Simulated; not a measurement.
Input (PBE0/6-31G*):

Input:
```yaml
crystal:
  periodic: [false, false, false]
  atoms:
    - {symbol: C, position_ang: [0.04909858, 1.10763595, 0.28954788]}
    - {symbol: C, position_ang: [0.03506176, -1.10688107, 0.29443337]}
    - {symbol: C, position_ang: [0.83295606, -0.00625608, -0.44256257]}
    - {symbol: C, position_ang: [-0.69559174, 0.00362713, -0.35442763]}
    - {symbol: H, position_ang: [0.01183467, 1.17045808, 1.39196549]}
    - {symbol: H, position_ang: [0.06324781, 2.09009786, -0.18549049]}
    - {symbol: H, position_ang: [-0.00296470, -1.16436125, 1.39711638]}
    - {symbol: H, position_ang: [0.03674236, -2.09152973, -0.17626532]}
    - {symbol: H, position_ang: [-1.43800807, 0.00657945, -1.14927239]}
basis:
  gaussian:
    orbitals: 6-31G*
hamiltonian:
  xc: {name: PBE0}
total_charge: -1
```

Output:

```
WARN dft: RAYON_NUM_THREADS=4 ignored (pool sized by the plan → 4); use --threads N
Functional definition: PBE0
integrals: 0.02 GiB planned
920 factors; their error is unknown
mean field: 0.20 GiB planned
mean field evaluation 1: about -4218.7789 eV, gradient 2.3e1 eV
mean field evaluation 2: about -4218.4637 eV, gradient 2.6e1 eV
mean field evaluation 4: about -4220.1686 eV, gradient 1.6e0 eV
mean field evaluation 8: about -4220.1775 eV, gradient 4.9e-2 eV
mean field evaluation 16: about -4220.1334 eV, gradient 5.4e-5 eV
mean field -4220.13343526 eV, -155.0870432367 hartree, gradient 5.3e-5 eV, S^2 0.000000; 0 other end points of the search recorded, 0 dependent functions left out
reference -4220.13345399 eV, -155.0870439248 hartree; 15, 15 occupied and 55, 55 virtual orbitals, 920 factors
Total energy: -4220.13345399 eV, -155.0870439248 hartree
```
